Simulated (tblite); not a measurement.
**Question.** Write Cartesian coordinates for InChI=1S/C4H7F2/c1-3(2)4(5)6/h3H,1-2H3 as optimised with GFN2-xTB. (Doublet state.)

**Answer.** 
```
atom  x, y, z in Å
C1    -1.0144   -0.8343    0.3200
C2     0.0110    0.0134   -0.4601
C3     1.4306   -0.2579    0.0365
C4    -0.3063    1.4611   -0.3309
F5    -0.2101    2.0345    0.8788
F6    -1.4086    1.9233   -0.9444
H7    -0.7908   -1.8895    0.1840
H8    -2.0222   -0.6401   -0.0395
H9    -0.9666   -0.5982    1.3804
H10   -0.0655   -0.2326   -1.5244
H11    1.5223    0.0210    1.0836
H12    1.6624   -1.3147   -0.0630
H13    2.1539    0.3145   -0.5386
```

Orientation and origin are arbitrary. Atoms count from 1 in this order. Of the pairs four or more bonds apart, F5···H11 is among the closest relative to their van der Waals radii: 2.66 Å, 100 % of the sum of Bondi's values. The 3 C–C bonds span 1.488 Å (C2–C4, drawn single) to 1.542 Å (C1–C2, drawn single), a spread of 0.054 Å. C4 (carbon bonded to C and 2 F) is pyramidal (angles 118.6°, 118.0° and 108.9°, sum 345.5°, 0.31 Å off the plane of its three neighbours).

Bonds between heavy atoms (Å): C1–C2 1.542, C2–C3 1.528, C2–C4 1.488, C4–F5 1.342, C4–F6 1.344.

Structure optimised with GFN2-xTB, isolated species. This method treats the open shell by occupation alone, without spin polarisation.

Point group: C1 (no symmetry element, even within 0.4 Å). Its GFN2-xTB frequencies are all real (lowest 55 cm⁻¹). Torsions: C1–C2–C4–F5 66°.

On one thread, Arm Neoverse V1 (aarch64), no GPU, shared host, this took 0.29 s of wall time. These figures are those of the optimisation.

One conformer stands for the species.

These are computed values.
